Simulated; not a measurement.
Structure relaxation of Cd3Ir

These are results of DFT PBE, scalar-relativistic, plane waves, PAW, not measurements. Cutoff 420 eV, Γ-centred k mesh, Gaussian smearing, no spin polarisation in the final step.

The start puts Cd3Ir on the BiF3 (D0_3) structure type (Fm-3m, No. 225), with Ir in place of Bi, Cd in place of F, at a guessed volume.

```yaml
crystal:
  lattice:
    - [0.00000, 3.42306, 3.42306]
    - [3.42306, 0.00000, 3.42306]
    - [3.42306, 3.42306, 0.00000]
  atoms:
    - { symbol: Cd, position: [0.50000, 0.50000, 0.50000] }
    - { symbol: Cd, position: [0.25000, 0.25000, 0.25000] }
    - { symbol: Cd, position: [0.75000, 0.75000, 0.75000] }
    - { symbol: Ir, position: [0.00000, 0.00000, 0.00000] }
```

Cell and atoms relax at zero pressure; the relaxation can't lower the symmetry of the start. After a coarse first stage the cell is made exact in the group found at 0.06 Å.

Formation energies are uncorrected and refer to the elements' standard structures at the same level.

Task: Describe the relaxed structure.

Result: It keeps Fm-3m (No. 225). The result has the BiF3 (D0_3) structure. Conventional cell: a = 6.690 Å. Cd on Wyckoff site b (1 atom of the primitive cell) is coordinated by 8 Cd at 2.90 Å and 6 Ir at 3.34 Å; Cd on Wyckoff site c (2 atoms of the primitive cell) has 4 Cd at 2.90 Å, 4 Ir at 2.90 Å and 6 Cd at 3.34 Å; Ir is coordinated by 8 Cd at 2.90 Å and 6 Cd at 3.34 Å.

```
Cd Ir
1.0
     0.00000    3.34480    3.34480
     3.34480    0.00000    3.34480
     3.34480    3.34480    0.00000
Cd Ir
3 1
Cartesian
  3.3448 3.3448 3.3448
  1.6724 1.6724 1.6724
  5.0172 5.0172 5.0172
  0.0000 0.0000 0.0000
```

Task: What are its volume, energy, density and gap?

Result: The volume per atom is 18.71 Å³. The density is 11.75 g/cm³, the energy over the elements is 0.14 eV/atom and the gap on the 12×12×12 mesh is 0 eV (a metal).

The final run used a 12×12×12 mesh on its 4-atom cell and 0.10 eV smearing. For metals, differences of a few meV/atom aren't resolved. Spin–orbit coupling is left out. Symmetry constrained the relaxation, so the result can be a saddle point. The steps took roughly 70 core-seconds in all.

Cost: 3 runs of about 1.2 core-minutes in all, on Arm Neoverse V1 (shared hosts).